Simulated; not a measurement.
# HO−: the potential curve near its minimum, part 3 of 3

Aim: the potential curve near its minimum, for HO−, with the cost of each level. Charge -1.

Gaussian bases. The steps go on from the part before.

### Step 42. Bond length 0.9615 Å, CCSD(T)/def2-QZVPPD

Input file input.yaml:

```yaml
crystal:
  periodic: [false, false, false]
  atoms:
    - { symbol: O, position_ang: [0.0, 0.0, 0.0] }
    - { symbol: H, position_ang: [0.0, 0.0, 0.9615] }
total_charge: -1
basis:
  gaussian: { orbitals: def2-QZVPPD.json }
correlation:
  method: ccsd_t
```

Started as:

```
dft run input.yaml --threads 1 --pin off --max-ram 2560MiB --backend cpu --events-out ev --progress --plain --runs-dir out
```

The log of the run, shortened:

```text
Warning: RAYON_NUM_THREADS=1 ignored (pool sized by the plan → 1); use --threads N
[...]
Functional definition: HF
[...]
586 factors; integrals over basis functions are off by at most 1.1e-3 eV
[...]
mean field -2052.23140972 eV, -75.4181132547 hartree, gradient 1.2e-6 eV, S^2 0.000000; 0 other end points of the search recorded, 0 dependent functions left out
1 core orbitals not correlated: weight in the atoms' cores, before any rotation towards them, 1.000 or more for the frozen orbitals, at most 0.000 for the correlated occupied ones
reference -2052.23140972 eV, -75.4181132547 hartree; 4, 4 occupied and 94, 94 virtual orbitals, 586 factors
second order -8.26984662 eV of doubles, -0.00000000 eV of singles
cycle   1  -7.78547167 eV  change    4.8e-1 eV  update   1.0e-1
[...]
cycle  11  -8.07419311 eV  change    9.6e-6 eV  update   4.2e-6
perturbative correction -0.35561050 eV, -0.0130684448 hartree
Total energy: -2060.66121333 eV, -75.7279028235 hartree
```

Wall time 0.85 s (1 thread of AMD EPYC 9R45 (Zen 5), shared host); peak memory 0.28 GiB.

### Step 43. Bond length 0.9855 Å, CCSD(T)/def2-QZVPPD

Changes to input.yaml since step 42:

```diff
@@ -4,3 +4,3 @@
     - { symbol: O, position_ang: [0.0, 0.0, 0.0] }
-    - { symbol: H, position_ang: [0.0, 0.0, 0.9615] }
+    - { symbol: H, position_ang: [0.0, 0.0, 0.9855] }
 total_charge: -1
```

Started as:

```
dft run input.yaml --threads 1 --pin off --max-ram 2560MiB --backend cpu --events-out ev --progress --plain --runs-dir out
```

The log of the run, shortened:

```text
Warning: RAYON_NUM_THREADS=1 ignored (pool sized by the plan → 1); use --threads N
[...]
Functional definition: HF
[...]
584 factors; integrals over basis functions are off by at most 1.2e-3 eV
[...]
mean field -2052.19269663 eV, -75.4166905750 hartree, gradient 2.3e-6 eV, S^2 0.000000; 0 other end points of the search recorded, 0 dependent functions left out
1 core orbitals not correlated: weight in the atoms' cores, before any rotation towards them, 1.000 or more for the frozen orbitals, at most 0.000 for the correlated occupied ones
reference -2052.19269663 eV, -75.4166905750 hartree; 4, 4 occupied and 94, 94 virtual orbitals, 584 factors
second order -8.29800784 eV of doubles, -0.00000000 eV of singles
cycle   1  -7.80091769 eV  change    5.0e-1 eV  update   1.0e-1
[...]
cycle  12  -8.09848441 eV  change   -6.6e-7 eV  update   1.9e-6
perturbative correction -0.36024248 eV, -0.0132386671 hartree
Total energy: -2060.65142353 eV, -75.7275430549 hartree
```

It took 0.87 s on 1 thread of AMD EPYC 9R45 (Zen 5), shared host; peak memory 0.28 GiB.

### Step 44. Bond length 1.0143 Å, CCSD(T)/def2-QZVPPD

Changes to input.yaml since step 43:

```diff
@@ -4,3 +4,3 @@
     - { symbol: O, position_ang: [0.0, 0.0, 0.0] }
-    - { symbol: H, position_ang: [0.0, 0.0, 0.9855] }
+    - { symbol: H, position_ang: [0.0, 0.0, 1.0143] }
 total_charge: -1
```

Started as:

```
dft run input.yaml --threads 1 --pin off --max-ram 2560MiB --backend cpu --events-out ev --progress --plain --runs-dir out
```

The log of the run, shortened:

```text
Warning: RAYON_NUM_THREADS=1 ignored (pool sized by the plan → 1); use --threads N
[...]
Functional definition: HF
[...]
584 factors; integrals over basis functions are off by at most 1.2e-3 eV
[...]
mean field -2052.11461389 eV, -75.4138210872 hartree, gradient 1.2e-6 eV, S^2 0.000000; 0 other end points of the search recorded, 0 dependent functions left out
1 core orbitals not correlated: weight in the atoms' cores, before any rotation towards them, 1.000 or more for the frozen orbitals, at most 0.000 for the correlated occupied ones
reference -2052.11461389 eV, -75.4138210872 hartree; 4, 4 occupied and 94, 94 virtual orbitals, 584 factors
second order -8.33015186 eV of doubles, -0.00000000 eV of singles
cycle   1  -7.81892968 eV  change    5.1e-1 eV  update   1.1e-1
[...]
cycle  12  -8.12750147 eV  change   -1.1e-6 eV  update   2.0e-6
perturbative correction -0.36573390 eV, -0.0134404729 hartree
Total energy: -2060.60784925 eV, -75.7259417299 hartree
```

Wall time 0.88 s (1 thread of AMD EPYC 9R45 (Zen 5), shared host); peak memory 0.28 GiB.

### Step 45. Bond length 1.048 Å, CCSD(T)/def2-QZVPPD

Changes to input.yaml since step 44:

```diff
@@ -4,3 +4,3 @@
     - { symbol: O, position_ang: [0.0, 0.0, 0.0] }
-    - { symbol: H, position_ang: [0.0, 0.0, 1.0143] }
+    - { symbol: H, position_ang: [0.0, 0.0, 1.048] }
 total_charge: -1
```

Started as:

```
dft run input.yaml --threads 1 --pin off --max-ram 2560MiB --backend cpu --events-out ev --progress --plain --runs-dir out
```

The log of the run, shortened:

```text
Warning: RAYON_NUM_THREADS=1 ignored (pool sized by the plan → 1); use --threads N
[...]
Functional definition: HF
[...]
586 factors; integrals over basis functions are off by at most 8.9e-4 eV
[...]
mean field -2051.98819918 eV, -75.4091754322 hartree, gradient 1.5e-6 eV, S^2 0.000000; 0 other end points of the search recorded, 0 dependent functions left out
1 core orbitals not correlated: weight in the atoms' cores, before any rotation towards them, 1.000 or more for the frozen orbitals, at most 0.000 for the correlated occupied ones
reference -2051.98819918 eV, -75.4091754322 hartree; 4, 4 occupied and 94, 94 virtual orbitals, 586 factors
second order -8.36501815 eV of doubles, -0.00000000 eV of singles
cycle   1  -7.83916094 eV  change    5.3e-1 eV  update   1.1e-1
[...]
cycle  12  -8.16113743 eV  change   -7.9e-7 eV  update   2.1e-6
perturbative correction -0.37203209 eV, -0.0136719272 hartree
Total energy: -2060.52136869 eV, -75.7227636280 hartree
```

It took 0.88 s on 1 thread of AMD EPYC 9R45 (Zen 5), shared host; peak memory 0.28 GiB.

### Step 46. Bond length 1.0961 Å, CCSD(T)/def2-QZVPPD

Changes to input.yaml since step 45:

```diff
@@ -4,3 +4,3 @@
     - { symbol: O, position_ang: [0.0, 0.0, 0.0] }
-    - { symbol: H, position_ang: [0.0, 0.0, 1.048] }
+    - { symbol: H, position_ang: [0.0, 0.0, 1.0961] }
 total_charge: -1
```

Started as:

```
dft run input.yaml --threads 1 --pin off --max-ram 2560MiB --backend cpu --events-out ev --progress --plain --runs-dir out
```

The log of the run, shortened:

```text
Warning: RAYON_NUM_THREADS=1 ignored (pool sized by the plan → 1); use --threads N
[...]
Functional definition: HF
[...]
586 factors; integrals over basis functions are off by at most 7.3e-4 eV
[...]
mean field -2051.75939544 eV, -75.4007670499 hartree, gradient 2.5e-6 eV, S^2 0.000000; 0 other end points of the search recorded, 0 dependent functions left out
1 core orbitals not correlated: weight in the atoms' cores, before any rotation towards them, 1.000 or more for the frozen orbitals, at most 0.000 for the correlated occupied ones
reference -2051.75939544 eV, -75.4007670499 hartree; 4, 4 occupied and 94, 94 virtual orbitals, 586 factors
second order -8.40853444 eV of doubles, -0.00000000 eV of singles
cycle   1  -7.86613347 eV  change    5.4e-1 eV  update   1.1e-1
[...]
cycle  12  -8.20821359 eV  change   -7.7e-7 eV  update   2.2e-6
perturbative correction -0.38071421 eV, -0.0139909892 hartree
Total energy: -2060.34832324 eV, -75.7164043247 hartree
```

Run time: 0.87 s. Hardware: 1 thread of AMD EPYC 9R45 (Zen 5), shared host; peak memory 0.28 GiB.

### Step 47. The curves

Energy above each level's lowest point, in eV:

| bond length (Å) | PBE0-D4/def2-QZVPPD | PBE-D4/def2-QZVPPD | r2SCAN-D4/def2-QZVPPD | B3LYP-D4/def2-QZVPPD | CCSD(T)/def2-QZVPPD |
| --- | --- | --- | --- | --- | --- |
| 0.8461 | 0.4474 | 0.5158 | 0.4605 | 0.4599 | 0.4662 |
| 0.8846 | 0.1793 | 0.2253 | 0.1893 | 0.1889 | 0.1924 |
| 0.9182 | 0.0518 | 0.0778 | 0.0580 | 0.0578 | 0.0595 |
| 0.9422 | 0.0094 | 0.0210 | 0.0124 | 0.0123 | 0.0130 |
| 0.9615 | 0.0000 | 0.0000 | 0.0000 | 0.0000 | 0.0000 |
| 0.9855 | 0.0144 | 0.0000 | 0.0105 | 0.0106 | 0.0098 |
| 1.0143 | 0.0640 | 0.0323 | 0.0549 | 0.0551 | 0.0534 |
| 1.048 | 0.1582 | 0.1065 | 0.1426 | 0.1429 | 0.1398 |
| 1.0961 | 0.3436 | 0.2638 | 0.3182 | 0.3183 | 0.3129 |

From a polynomial through each level's points:

| level | re (Å) | ωe (cm⁻¹) | CPU time of the points |
| --- | --- | --- | --- |
| PBE0-D4/def2-QZVPPD | 0.9610 | 3824 | 1.5 s |
| PBE-D4/def2-QZVPPD | 0.9733 | 3662 | 1.6 s |
| r2SCAN-D4/def2-QZVPPD | 0.9642 | 3758 | 2.8 s |
| B3LYP-D4/def2-QZVPPD | 0.9641 | 3759 | 1.7 s |
| CCSD(T)/def2-QZVPPD | 0.9648 | 3755 | 7.7 s |

### Step 48. Results

What follows sums up all 3 parts.

| quantity | value |
| --- | --- |
| re, CCSD(T)/def2-QZVPPD | 0.9648 Å |
| ωe, CCSD(T)/def2-QZVPPD | 3755 cm⁻¹ |

**Reading.** The minimum moves by 0.012 Å and the harmonic frequency by 163 cm⁻¹ across the levels. 
